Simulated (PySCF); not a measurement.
These 8 structures share the formula C5H4O. Method used: PBE0-D3(BJ)/def2-SVP geometry optimisation, gas phase (PySCF). Energies are electronic, without zero-point or thermal terms, for one conformer each. No frequencies were run at this level. Point groups hold within 0.08 Å.

Question: Rank from lowest to highest electronic energy at this level (kcal/mol).
A. `C#CC(C)=C=O`
B. `C=CC#CC=O`
C. `[CH:1]#[C:2]/[CH:3]=[CH:4]\[CH:5]=[O:6]` with C3–C4–C5–O6 180°
D. cyclopentadienone, `C1=CC(=O)C=C1`
E. `CC#CC=C=O`
F. `[CH:1]#[C:2][CH2:3][CH:4]=[C:5]=[O:6]` with C2–C3–C4–C5 112°
G. `[CH2:1]=[C:2]=[C:3]=[CH:4][CH:5]=[O:6]` with C3–C4–C5–O6 180°
H. `[CH:1]#[C:2][C:3](=[CH2:4])[CH:5]=[O:6]` with C2–C3–C5–O6 180°

Answer: D (0.0), E (28.0), A (33.9), C (35.6), H (37.0), B (37.1), G (37.7), F (39.0).

As drawn, the highest has a C≡C bond and cumulated double bonds, which the lowest lacks. Neighbours under 2.5 kcal/mol apart (C#CC(C)=C=O and C#C/C=C\C=O; C#C/C=C\C=O and C#CC(=C)C=O; C#CC(=C)C=O and C=CC#CC=O; C=CC#CC=O and C=C=C=CC=O; others) can change places with a better method, another conformer or zero-point energy.

| SMILES | E (Eh) | E rel (kcal/mol) | dipole (D) | point group | A, B, C (MHz) |
| --- | --- | --- | --- | --- | --- |
| O=C1C=CC=C1 | -267.60660 | 0.0 | 2.97 | C2v | 8176, 3958, 2667 |
| CC#CC=C=O | -267.56200 | 28.0 | 1.19 | near Cs | 17696, 1410, 1317 |
| C#CC(C)=C=O | -267.55257 | 33.9 | 1.31 | Cs | 5575, 2778, 1876 |
| C#C/C=C\C=O | -267.54993 | 35.6 | 3.14 | Cs | 10021, 1985, 1657 |
| C#CC(=C)C=O | -267.54759 | 37.0 | 2.29 | Cs | 8398, 2442, 1892 |
| C=CC#CC=O | -267.54748 | 37.1 | 3.92 | Cs | 29972, 1343, 1285 |
| C=C=C=CC=O | -267.54645 | 37.7 | 3.87 | Cs | 29708, 1377, 1316 |
| C#CCC=C=O | -267.54441 | 39.0 | 1.27 | C1 | 12898, 1631, 1550 |

Run times: 8 timed runs behind this (PBE0-D3(BJ)/def2-SVP geometry optimisation; inputs of 10 atoms) took 15 to 44 s of wall time each (median 19 s), on one thread of various Arm Neoverse and Intel Xeon processors (where recorded). Some hosts were shared, so the times are rough.
